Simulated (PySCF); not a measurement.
Static polarisabilities and like-pair C6 coefficients by linear response at PBE0/aug-cc-pVTZ (PySCF, frozen core in the response, non-relativistic, gas phase), PBE0-D3(BJ)/def2-TZVP geometries, one conformer each; atomic units unless stated.

```json
{"label": "P", "species": "`C=C=C(C)C`", "α": "67.5", "C6": "1676"}
{"label": "Q", "species": "`C=C1CCC1`", "α": "60.9", "C6": "1491"}
{"label": "R", "species": "`[C@@H]12C[C@@H]1CC2`", "α": "55.9", "C6": "1360"}
{"label": "S", "species": "`C(=C\\C=C)/C`", "α": "71.4", "C6": "1729"}
{"label": "T", "species": "`C1C2(C1)CC2`", "α": "58.1", "C6": "1427"}
{"label": "U", "species": "`C#CCCC`", "α": "61.9", "C6": "1544"}
```

Task: Estimate the unlike-pair coefficients by the rule C6(AB) = 2·C6(AA)·C6(BB) / [C6(AA)·αB/αA + C6(BB)·αA/αB], and compare with the geometric mean, for PQ, PT, PU, QR, QU, RT, RU and TU.

Result: 
```csv
pair,combination rule,geometric mean,ratio
PQ,1579,1581,0.999
PT,1543,1546,0.998
PU,1607,1609,0.999
QR,1423,1424,0.999
QU,1517,1517,1.000
RT,1393,1393,1.000
RU,1448,1449,0.999
TU,1484,1484,1.000
```

The rule is exact for one-pole polarisabilities and never exceeds the geometric mean; the two meet where both partners have the same effective excitation energy. These unlike-pair values are estimates, not computed integrals.

Run times: 6 timed runs behind this (TDDFT PBE0/aug-cc-pVTZ; inputs of 13 atoms) needed 50 s to 2.3 min of wall time each (median 99 s), on 2 threads of various Intel Xeon processors. The hosts were shared, so the times are rough.
